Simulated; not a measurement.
The input, for the program:

```yaml
crystal:
  periodic: [false, false, false]
  atoms:
    - {symbol: Al, position_ang: [0.000000, 0.000000, -0.060469]}
    - {symbol: N, position_ang: [0.000000, 0.000000, -1.793063]}
    - {symbol: H, position_ang: [0.000000, 0.000000, 1.853531]}
basis:
  gaussian: {orbitals: def2-mTZVP}
magnetization: {spin_polarized: false, initial_magnetization: 1}
hamiltonian: {xc: pbe0}
correlation: {active_space: {window: {electrons: 3, orbitals: 3}}}
```

```sh
$ dft run in.yaml --threads 1 --pin off --events-out ev --progress --plain --max-ram 1536MiB
```

**Question.** One thing in this input was set wrong on purpose, beside settings that are merely unusual. What is the gravest fault, and what does the program do?

**Answer.** Active space on a functional. How the run ends: refused.
```
Error: invalid value for `correlation.active_space`: it starts from restricted Hartree–Fock orbitals; set hamiltonian.xc: hf without magnetization.spin_polarized
```

The run behind this (3 atoms in its input) lasted 0.04 s of wall time on one thread of Intel Xeon at 2.3 GHz. The host was shared, and the program was a development build.
